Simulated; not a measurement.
Pulling on the N1–H2 bond in NH2 (SMILES [NH2]) (multiplicity 2 held, fragments rigid). Energies count from the point at 1.028 Å.
Geometry at that point (charge 0, multiplicity 2):
```xyz
3

N     -0.0006     0.1419     0.0000
H     -0.8040    -0.5001     0.0000
H      0.8084    -0.4930     0.0000
```

Signs of static correlation in cc-pVDZ, with CASSCF(3,3), from runs.

```tsv
R (Å)	T1 of restricted CCSD	⟨S²⟩ of UHF	largest double amplitude of restricted CCSD	weight of the CASSCF reference in MRCISD	CASSCF natural occupations
0.823	0.012	0.756	0.042	0.956	1.99 1.00 0.01
0.926	0.012	0.757	0.042	0.955	1.98 1.00 0.02
1.028	0.013	0.758	0.043	0.954	1.98 1.00 0.02
1.131	0.014	0.760	0.042	0.954	1.97 1.00 0.03
1.234	0.016	0.766	0.039	0.953	1.95 1.00 0.05
1.388	0.019	0.850	0.081	0.953	1.92 1.00 0.08
1.543	?	1.167	0.146	0.953	1.86 1.00 0.14
1.800	0.044	1.511	?	0.954	1.72 1.00 0.28
2.057	0.088	1.653	0.361	0.955	1.54 1.00 0.46
2.365	0.198	1.721	0.319	0.956	1.34 1.00 0.66
2.777	0.309	1.751	0.126	0.956	1.17 1.00 0.83
3.291	0.360	1.761	0.055	0.957	1.08 1.00 0.92
```

Fill in the missing entries.


- 1.543, T1 of restricted CCSD: 0.025
- 1.800, largest double amplitude of restricted CCSD: 0.266

Doubts at one or more of the structures used: a restricted determinant that unrestricted orbitals would lower (RO-CCSD(T)/cc-pVDZ); other coupled-cluster roots lie near (RO-CCSD(T)/cc-pVDZ); T1 above 0.05 (RO-CCSD(T)/cc-pVDZ, U-CCSD(T)/cc-pVDZ); a spin-contaminated determinant (U-CCSD(T)/cc-pVDZ).
